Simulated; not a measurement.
C3H4O can be A, `OC1C=C1`, or B, `CC=C=O`.

Isolated molecules relaxed with PBE0-D4/def2-TZVP; ΔE leaves out vibrations. CCSD(T)/CBS is the MP2 limit (def2-TZVPP, def2-QZVPP) plus CCSD(T) − MP2 in def2-TZVPP, frozen cores. DFT in def2-TZVPP. B3LYP here is the variant with VWN-RPA as its local correlation; programs differ in this. Each species was taken in one conformer, which may not be the lowest.

Which is lower in electronic energy at CCSD(T)/CBS, and by how much? (Best estimate.)

Computed: B, by 168.4 kJ/mol.

Give E(B) − E(A) in kJ/mol with BLYP-D4, PBE0-D4, LDA (SPW92), ωB97M-V, CCSD(T)/def2-SVP, B2PLYP, B3LYP. (Best estimate.)

The program gave: BLYP-D4 -199.3, PBE0-D4 -173.9, LDA (SPW92) -163.8, ωB97M-V -175.1, CCSD(T)/def2-SVP -187.8, B2PLYP -188.7, B3LYP -191.7. None reverses the order clearly.

Does the order hold for the free energy at 298.15 K (harmonic terms from PBE0-D4)? (An estimate is asked.)

The program gave: Yes: G(B) − G(A) = -169.2 kJ/mol, for one conformer each.

Largest T1 diagnostic: 0.015.

From PBE to PBE0 (25 % exact exchange), in def2-TZVPP and without D4, E(B) − E(A) moves by +8.2 kJ/mol. In def2-TZVPP, CCSD(T) changes the Hartree–Fock value by +17.4 kJ/mol (the triples alone add −1.5 kJ/mol) and MP2 changes it by +19.6 kJ/mol.

Wall-clock times of runs on species here (8 atoms): BLYP-D4/def2-TZVPP single point (2 runs), 1.4 to 1.8 s each; B97M-V/def2-TZVPP single point (2 runs), 6 to 6.5 s each; MP2/def2-QZVPP single point (2 runs), 12 to 14 s each; PBE0-D4/def2-TZVP vibrational analysis (2 runs), 58 s to 1.7 min each. They ran on 2 threads of Arm Neoverse V2 or Intel Xeon Platinum 8375C. The hosts were shared, and the program was a development build.
